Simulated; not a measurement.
A made-up structure of C₃H₅S (charge +1), singlet:

```xyz
9
angstrom
C -0.2761 0.8984 -0.9990
C 0.2631 -0.3597 -0.4009
C 0.0403 -0.8027 0.7881
S -0.3757 -1.4510 2.1769
H -0.8143 0.6390 -1.9145
H -0.9351 1.4324 -0.3190
H 0.5663 1.5359 -1.2801
H 0.9304 -0.9818 -1.0074
H -0.6663 0.8068 -0.0177
```

It is relaxed with PBE-D4/def2-SVP and then PBE0-D4/def2-TZVP. Atoms count as bonded within 1.22 times the sum of their covalent radii (H–H: 0.88 Å). The end point is not checked to be a true minimum.

Problem. Does its bonding change? (A judgement: the text doesn't fix the answer.)

Solution. Computed: Yes. Formed: C2–H9; broken: C1–H9, H6–H9.

Where it ends: The first stage lowers the energy by 4.58 eV in 21 steps. It ends as C₃H₅S ([CH3][CH2][C][S]), total charge +1:
```csv
atom,x (Å),y (Å),z (Å)
C1,-0.0877,1.0838,-0.8950
C2,-0.3048,-0.3916,-0.4929
C3,-0.0236,-0.6332,0.8730
S4,0.2800,-0.8546,2.3132
H5,-0.3273,1.1700,-1.9541
H6,-0.7453,1.7419,-0.3293
H7,0.9489,1.3801,-0.7420
H8,0.3365,-1.0690,-1.0780
H9,-1.3441,-0.7101,-0.6686
```

Labels in which every atom is bracketed show which atoms are joined, not bond orders.

For scale, one of the runs: PBE0-D4/def2-TZVP relaxation, 160 basis functions, launched by `dft run in.yaml --threads 2 --pin off --events-out ev --progress --plain --max-ram 4352MiB`. The run took about 20 s on 2 CPU threads of an Arm Neoverse V2 (shared host).
